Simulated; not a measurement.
in.yaml

```yaml
crystal:
  periodic: [false, false, false]
  atoms:
    - {symbol: P, position_ang: [-0.000037, -0.308815, 2.727497]}
    - {symbol: Al, position_ang: [0.000091, -0.328625, 0.543252]}
    - {symbol: P, position_ang: [-0.000036, -0.396524, -1.662499]}
    - {symbol: H, position_ang: [-0.000018, 1.033964, -1.608249]}
basis:
  gaussian: {orbitals: cc-pVTZ}
total_charge: 1
magnetization: {spin_polarized: true, initial_magnetization: 1}
hamiltonian: {xc: {name: PBE}}
correlation: {method: rpa, electrons: outside_noble_gas}
```

```sh
$ dft run in.yaml --threads 2 --pin off --events-out ev --progress --plain --max-ram 24576MiB --backend cuda --devices 0, --max-vram 18GiB
```

Q: Roughly how long does this take on 2 threads of AMD EPYC 7R13 with a shared H100 80 GB, shared host, and how much host memory?

A: 23 s wall and 0.86 GiB.

```
687 factors; integrals over basis functions are off by at most 1.1e-3 eV
mean field evaluation 1: about -25159.5057 eV, gradient 3.0e1 eV
mean field evaluation 2: about -25159.5020 eV, gradient 3.0e1 eV
mean field evaluation 4: about -25158.8348 eV, gradient 2.9e1 eV
mean field evaluation 8: about -25169.4140 eV, gradient 1.8e0 eV
mean field evaluation 16: about -25169.4895 eV, gradient 5.9e-3 eV
mean field evaluation 32: about -25169.4901 eV, gradient 3.2e-1 eV
mean field evaluation 64: about -25169.2157 eV, gradient 1.6e-5 eV
mean field evaluation 96: about -25168.3311 eV, gradient 1.8e0 eV
mean field evaluation 128: about -25169.2151 eV, gradient 6.5e-2 eV
mean field evaluation 160: about -25167.7761 eV, gradient 2.9e0 eV
mean field -25169.48946134 eV, -924.9616772115 hartree, gradient 5.5e-6 eV, S^2 1.638380; 8 other end points of the search recorded, 0 dependent functions left out
15 core orbitals not correlated: weight in the atoms' cores, before any rotation towards them, 1.000 or more for the frozen orbitals, at most 0.000 for the correlated occupied ones
reference -25134.97371565 eV, -923.6932469532 hartree; 7, 6 occupied and 94, 95 virtual orbitals, 687 factors
Total energy: -25149.63770220 eV, -924.2321385193 hartree
```
